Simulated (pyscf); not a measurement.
PySCF, gas phase, ωB97X-D3(BJ)/def2-SVP geometries.

Question: Estimate the classical barrier height and the reaction energy of `[Cl][HfH]([Cl])[Cl]` + `[OH][SiH3]` -> `[SiH3][O][Hf]([Cl])([Cl])[Cl]` + `[H][H]` at ωB97M-D3(BJ)/def2-TZVP. The step runs on the singlet surface, breaks H–Hf, H–O and forms Hf–O, H–H; take the separated reactants as zero.

Answer: ΔE‡ = -36.2 kJ/mol, ΔE = -189.6 kJ/mol. Zero-point energy shifts the barrier by -3.3 kJ/mol. It is a four-centre exchange, with an imaginary mode of 1139i cm⁻¹. On the reactant side the descent ends in an adduct with a Hf–O contact, 91.8 kJ/mol under the separated species and 37.4 kJ/mol under the saddle at ωB97X-D3(BJ)/def2-TZVP. At ωB97M-D3(BJ) the saddle lies under the separated reactants, which points to a path from their complex (located at ωB97X-D3(BJ) alone). What is counted as formed (Hf–O) is already present as a longer contact in the reactant adduct; forming that adduct is a step of its own. At the saddle there is also a short H–Hf contact that neither side keeps. At ωB97X-D3(BJ)/def2-TZVP the barrier from the zero used here is -54.4 kJ/mol. This is the saddle that the search found; another between the same sides may lie lower. Elements past Kr carry the def2 core potentials, without spin-orbit coupling.
